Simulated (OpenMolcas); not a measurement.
**A workflow on HOF (hypofluorous acid)**

Wanted: the energy (HF/aug-cc-pVDZ), then the energy (CASSCF(6,6)/aug-cc-pVDZ), then a single-point energy (CASPT2(6,6)/aug-cc-pVDZ) of HOF (hypofluorous acid). 

The calculation is run with OpenMolcas 26.06.

**1. The molecule**

HOF: 3 atoms, total charge 0, spin state singlet. As SMILES, `OF`. The shape is that of a GFN2-xTB optimisation.

Bond lengths: O1–F2 1.386 Å, O1–H3 0.971 Å. Angles: F2–O1–H3 102.3°.

**2. The energy at HF/aug-cc-pVDZ (run 1)**

File step1.inp:

```
&GATEWAY
Coord
3
bohr
O      0.78315920    -0.37254061     0.39457481
F     -0.40062194     1.92835213    -0.00910848
H     -0.38253726    -1.55581152    -0.38546633
Basis = aug-cc-pVDZ
Group = NoSym
&SEWARD
&SCF
PrOrbitals = 0
```

Command:

```bash
export MOLCAS_MEM=1860
pymolcas step1.inp > step1.log
```

What it wrote:

```text
--- Start Module: gateway ---
[...]
--- Stop Module: gateway /rc=_RC_ALL_IS_WELL_ ---
--- Start Module: seward ---
[...]
      Basis functions           55
--- Stop Module: seward /rc=_RC_ALL_IS_WELL_ ---
--- Start Module: scf ---
[...]
       Convergence after  11 Iterations
[...]
::    Total SCF energy                               -174.7636240744
[...]
      Total spin, S                                     0.0000000000
[...]
      Total electronic charge=   18.000000
      Total            charge=   -0.000000
[...]
      Dipole Moment (debye):
      Origin of the operator (angstrom)=    0.0666    0.4279    0.0845
                   X= -8.5967E-01               Y= -1.8432E+00               Z= -6.8291E-01           Total=  2.1454E+00
      Quadrupole Moment (debye*angstrom):
[...]
--- Stop Module: scf /rc=_RC_ALL_IS_WELL_ ---
[...]
```

Run time: 1.6 s. Hardware: 1 thread of Intel Xeon 6975P-C (Granite Rapids), shared host; peak memory 0.39 GiB.

**3. The energy at CASSCF(6,6)/aug-cc-pVDZ (run 2)**

File step2.input:

```
&GATEWAY
  Coord
  3
  bohr
  O      0.78315920    -0.37254061     0.39457481
  F     -0.40062194     1.92835213    -0.00910848
  H     -0.38253726    -1.55581152    -0.38546633
  Basis=aug-cc-pVDZ
  Group=NoSym

&SEWARD

&RASSCF
  FileOrb=$CurrDir/step1.ScfOrb
  Spin=1
  Nactel=6 0 0
  Inactive=6
  Ras2=6
  OrbListing=Nothing
```

Command:

```bash
export MOLCAS_MEM=1860
pymolcas step2.input > step2.log
```

What it wrote:

```text
--- Start Module: gateway ---
[...]
--- Stop Module: gateway /rc=_RC_ALL_IS_WELL_ ---
--- Start Module: seward ---
[...]
      Basis functions           55
--- Stop Module: seward /rc=_RC_ALL_IS_WELL_ ---
--- Start Module: rasscf ---
[...]
      Number of active orbitals                  6
[...]
      Spin quantum number                      0.0
[...]
      Active orbitals                            6
[...]
      Number of CSFs                           175
[...]
      Number of root(s) required                 1
[...]
 ###    WARNING: Large orbital rotation.                                     ###
 ###############################################################################
      Molecular orbital  11 of symmetry 1 MO space 2  weight is    0.003799
[...]
 ###    WARNING: Large orbital rotation.                                     ###
 ###############################################################################
      Molecular orbital  12 of symmetry 1 MO space 2  weight is    0.100078
[...]
 ###    WARNING: Large orbital rotation.                                     ###
 ###############################################################################
      Molecular orbital  10 of symmetry 1 MO space 2  weight is    0.122223
[...]
      Convergence after 48 iterations
[...]
      printout of CI-coefficients larger than  0.05 for root  1
      energy=    -174.873973
      conf/sym  111111     Coeff  Weight
             1  222000  -0.97189 0.94458
            16  220002   0.05592 0.00313
            20  2udu0d  -0.05083 0.00258
            29  202200   0.08666 0.00751
            43  022020   0.17561 0.03084
            48  2uud0d   0.05081 0.00258
      Natural orbitals and occupation numbers for root  1
      sym 1:   1.929799   1.975070   1.981973   0.024958   0.071777   0.016423
      ************************************************************************************************************************
      *                                                    Final results                                                     *
[...]
::    RASSCF root number  1 Total energy:   -174.87397299
[...]
      Total electronic charge=   18.000000
      Total            charge=   -0.000000
[...]
      Dipole Moment (debye):
      Origin of the operator (angstrom)=    0.0666    0.4279    0.0845
                   X= -8.9071E-01               Y= -1.4395E+00               Z= -6.5540E-01           Total=  1.8153E+00
      Quadrupole Moment (debye*angstrom):
[...]
--- Stop Module: rasscf /rc=_RC_ALL_IS_WELL_ ---
[...]
```

Wall time 4.2 s (1 thread of Intel Xeon 6975P-C (Granite Rapids), shared host); peak memory 0.39 GiB.

**4. The energy at CASPT2(6,6)/aug-cc-pVDZ (ipea shift 0.25 Eh, pt2 variant SS) (run 3)**

File step3.input:

```
* FHO CASPT2
&GATEWAY
Coord
3
bohr
O      0.78315920    -0.37254061     0.39457481
F     -0.40062194     1.92835213    -0.00910848
H     -0.38253726    -1.55581152    -0.38546633
Basis=aug-cc-pVDZ
Group=NoSym
&SEWARD
&RASSCF
FileOrb=$CurrDir/step2.RasOrb
Spin=1
Nactel=6 0 0
Inactive=6
Ras2=6
OrbListing=Nothing
&CASPT2
Imaginary=0.2
```

Command:

```bash
export MOLCAS_MEM=1860
pymolcas step3.input > step3.log
```

What it wrote:

```text
--- Start Module: gateway ---
[...]
--- Stop Module: gateway /rc=_RC_ALL_IS_WELL_ ---
[...]
      Basis functions           55
[...]
--- Start Module: rasscf ---
[...]
      Number of active orbitals                  6
[...]
      Spin quantum number                      0.0
[...]
      Active orbitals                            6
[...]
      Number of CSFs                           175
[...]
      Number of root(s) required                 1
[...]
      Convergence after  4 iterations
[...]
      printout of CI-coefficients larger than  0.05 for root  1
      energy=    -174.873973
      conf/sym  111111     Coeff  Weight
             1  222000  -0.97189 0.94458
            16  220002   0.05592 0.00313
            20  2udu0d  -0.05083 0.00258
            29  202200   0.08666 0.00751
            43  022020   0.17561 0.03084
            48  2uud0d   0.05081 0.00258
      Natural orbitals and occupation numbers for root  1
      sym 1:   1.929799   1.975070   1.981973   0.024958   0.071777   0.016423
      ************************************************************************************************************************
      *                                                    Final results                                                     *
[...]
::    RASSCF root number  1 Total energy:   -174.87397299
[...]
      Total electronic charge=   18.000000
      Total            charge=   -0.000000
[...]
      Dipole Moment (debye):
      Origin of the operator (angstrom)=    0.0666    0.4279    0.0845
                   X= -8.9070E-01               Y= -1.4396E+00               Z= -6.5540E-01           Total=  1.8153E+00
      Quadrupole Moment (debye*angstrom):
[...]
--- Stop Module: rasscf /rc=_RC_ALL_IS_WELL_ ---
--- Start Module: caspt2 ---
[...]
      E2 (Variational):          -0.3042452156
      Total energy:            -175.1782182011
[...]
      Reference weight:           0.93826
[...]
::    CASPT2 Root  1     Total energy:   -175.17821820
[...]
--- Stop Module: caspt2 /rc=_RC_ALL_IS_WELL_ ---
[...]
```

It took 2.2 s on 1 thread of Intel Xeon 6975P-C (Granite Rapids), shared host; peak memory 0.39 GiB.

**5. What came out**

```
                                                      quantity          value
                           run 1, HF/aug-cc-pVDZ: total energy  -174.76362 Eh
                          run 1, HF/aug-cc-pVDZ: dipole moment         2.15 D
                            run 1, HF/aug-cc-pVDZ: HOMO energy      -14.61 eV
                            run 1, HF/aug-cc-pVDZ: LUMO energy        0.94 eV
                          run 1, HF/aug-cc-pVDZ: HOMO–LUMO gap       15.55 eV
                  run 2, CASSCF(6,6)/aug-cc-pVDZ: total energy  -174.87397 Eh
run 2, CASSCF(6,6)/aug-cc-pVDZ: dipole moment (CASSCF density)         1.82 D
                  run 3, CASPT2(6,6)/aug-cc-pVDZ: total energy  -175.17822 Eh
run 3, CASPT2(6,6)/aug-cc-pVDZ: dipole moment (CASSCF density)         1.82 D
```

What this shows: Mulliken charges (run 1, HF/aug-cc-pVDZ) run from -0.33 on F2 to +0.27 on H3; in a basis this large or diffuse they mean little. Mulliken charges (run 2, CASSCF(6,6)/aug-cc-pVDZ) run from -0.27 on F2 to +0.22 on H3; in a basis this large or diffuse they mean little.
